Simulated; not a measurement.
The input, for the program:

```yaml
crystal:
  periodic: [false, false, false]
  atoms:
    - {symbol: Al, position_ang: [-0.075561, 0.043982, 0.780641]}
    - {symbol: C, position_ang: [0.033843, -0.074052, -1.457524]}
    - {symbol: H, position_ang: [0.785360, 1.318208, 0.170521]}
    - {symbol: H, position_ang: [0.792780, -1.184102, 1.332093]}
    - {symbol: H, position_ang: [-0.461553, -1.044708, -1.377941]}
    - {symbol: H, position_ang: [-0.564953, 0.725006, -1.876418]}
    - {symbol: H, position_ang: [1.067775, -0.109341, -1.777245]}
basis:
  gaussian: {orbitals: cc-pVTZ}
magnetization: {spin_polarized: true, initial_magnetization: 0}
hamiltonian: {xc: hf}
output: {orbitals: {seedname: orbitals}}
```

```sh
$ dft run in.yaml --threads 1 --pin off --events-out ev --progress --plain --max-ram 4096MiB --backend cpu
```

Log:

```
859 factors; their error is unknown
mean field evaluation 1: about -7685.8484 eV, gradient 2.3e1 eV
mean field evaluation 2: about -7688.1720 eV, gradient 1.3e1 eV
mean field evaluation 4: about -7689.0422 eV, gradient 4.5e-1 eV
mean field evaluation 8: about -7689.0528 eV, gradient 1.4e-1 eV
mean field evaluation 16: about -7685.9498 eV, gradient 2.3e1 eV
mean field evaluation 32: about -7688.5767 eV, gradient 9.7e0 eV
mean field evaluation 64: about -7689.9449 eV, gradient 4.8e-1 eV
mean field evaluation 96: about -7685.8483 eV, gradient 2.3e1 eV
mean field -7689.95239172 eV, -282.6005379586 hartree, gradient 6.7e-5 eV, S^2 0.995118; 4 other end points of the search recorded, 0 dependent functions left out
reference -7689.95239172 eV, -282.6005379586 hartree; 12, 12 occupied and 122, 122 virtual orbitals, 859 factors
Total energy: -7689.95239172 eV, -282.6005379586 hartree
```

Ran on 1 thread of AMD EPYC 7R13, shared host: 6 s wall, 0.29 GiB peak host memory.
